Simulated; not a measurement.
Elastic constant C44 (GPa) of 32 elemental metals, computed with PBE (PAW) and with r²SCAN (PAW). The set holds measured phases with no doubt noted on the run or the magnetic state but for the caveats below. 5 more of the class have both values but aren't in it, for one of these reasons: built or high-temperature cells, doubts on the run or the magnetic state, unlike cells, values of zero, layered or molecular crystals. Solids without a value at one level (not run, failed, or a magnetic order lost), or held back for tests, aren't counted.

Every twentieth of the way through the set, in order of the shift (worked out from unrounded values):

| solid | PBE | r²SCAN | shift (%) |
|---|---|---|---|
| body-centred tetragonal In | 5.70 | 3.92 | -31 |
| double-hcp La | 14.8 | 12.3 | -17.4 |
| bcc Cs | 1.37 | 1.23 | -10.5 |
| bcc Ba | 10.4 | 9.36 | -10.3 |
| hcp Y | 25.4 | 23.3 | -8.2 |
| fcc Pt | 61.7 | 58.7 | -4.8 |
| bcc K | 2.77 | 2.68 | -3.5 |
| fcc Pd | 60.7 | 60.1 | -0.9 |
| hcp Tl | 7.22 | 7.18 | -0.5 |
| fcc Pb | 16.6 | 17.1 | +2.5 |
| bcc Na | 6.30 | 6.49 | +2.9 |
| fcc Au | 30.3 | 31.7 | +4.8 |
| hcp Ru | 188 | 200 | +6.6 |
| fcc Rh | 185 | 197 | +6.8 |
| fcc Ir | 256 | 277 | +8.3 |
| fcc Ag | 42.2 | 45.7 | +8.3 |
| hcp Ti | 44.3 | 51.7 | +16.6 |
| fcc Ca | 14.6 | 17.4 | +19.0 |
| hcp Zr | 26.6 | 34.4 | +30 |
| hcp Zn | 32.1 | 43.6 | +36 |
| hcp Cd | 8.52 | 16.6 | +95 |

The shift from PBE to r²SCAN has a median of +2.8 %, and eight in ten lie between -10.4 % and +29 %; r²SCAN is the larger in 19 of 32. Each level is at its own cell, so the shift holds the change of volume too.

The program's runs of these crystals have no spin polarisation. A magnetic state wasn't tried for fcc Pd, hcp Sc, fcc Pt, hcp Ti, hcp Y, fcc Rh with meta-GGA or hybrid levels, which favour moments.

Spin–orbit coupling is left out, also for the solids with elements from indium on (body-centred tetragonal In, fcc Pt, hcp Os, bcc Ba, double-hcp La, hcp Tl, fcc Ir, hcp Re, bcc Cs, fcc Pb and 1 more); its size isn't shown.

Each level is taken at its own relaxed cell. The program's density-functional and Hartree–Fock values are scalar-relativistic unless marked +SOC, with PAW data made under PBE.
